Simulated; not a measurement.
Job for the program: R-wB97M-V/def2-TZVPPD on CH2O2 (SMILES O=CO) with ghost functions, monomers drawn apart or pushed together. Files ending in .json are basis or fitting sets from the Basis Set Exchange.

Input:
```yaml
crystal:
  periodic: [false, false, false]
  atoms:
    - {symbol: O, position_ang: [0.94758472, 0.64080227, 4.09420443]}
    - {symbol: C, position_ang: [0.10495931, -0.09082073, 4.53874454]}
    - {symbol: O, position_ang: [-0.76175505, -0.81183900, 3.82707439]}
    - {symbol: H, position_ang: [-0.06004428, -0.26130820, 5.61210006]}
    - {symbol: H, position_ang: [-0.60799623, -0.65438924, 2.86953664]}
basis:
  gaussian:
    orbitals: def2-TZVPPD.json
    ghost_atoms:
      - {symbol: C, position_ang: [0.29125762, 0.19456602, -0.14672380]}
      - {symbol: N, position_ang: [-0.25247303, -0.29445536, 0.73202798]}
      - {symbol: H, position_ang: [0.80142222, 0.65319044, -0.96423133]}
hamiltonian:
  xc: {name: wB97M-V}
scf: {lower_state_search: off}
```

Output:

```
WARN dft: RAYON_NUM_THREADS=2 ignored (pool sized by the plan → 2); use --threads N
Functional definition: wB97M-V
these checks for a lower state are left out or cut short: stability, starts, cluster_reference, orbital_swaps, neighbouring_geometries, increment
integrals: 0.17 GiB planned
1045 factors; their error is unknown
integrals: 0.21 GiB planned
311 factors; integrals over basis functions are off by at most 3.8e-5 eV
mean field: 1.51 GiB planned
mean field evaluation 1: about -5160.3065 eV, gradient 5.1e1 eV
mean field evaluation 2: about -5159.1458 eV, gradient 6.0e1 eV
mean field evaluation 4: about -5164.4673 eV, gradient 3.0e0 eV
mean field evaluation 8: about -5164.4876 eV, gradient 4.4e-2 eV
mean field evaluation 16: about -5164.4886 eV, gradient 4.9e-5 eV
mean field -5164.48864046 eV, -189.7914569207 hartree, gradient 1.9e-6 eV, S^2 0.000000; 0 other end points of the search recorded, 0 dependent functions left out
reference -5164.48869937 eV, -189.7914590857 hartree; 12, 12 occupied and 230, 230 virtual orbitals, 1045 factors
Total energy: -5164.48869937 eV, -189.7914590857 hartree
Checks for a lower state left out: stability, starts, cluster_reference, orbital_swaps, neighbouring_geometries, increment
```

Self-consistency was reached.

Cost: about 7 core-seconds (a rough figure).
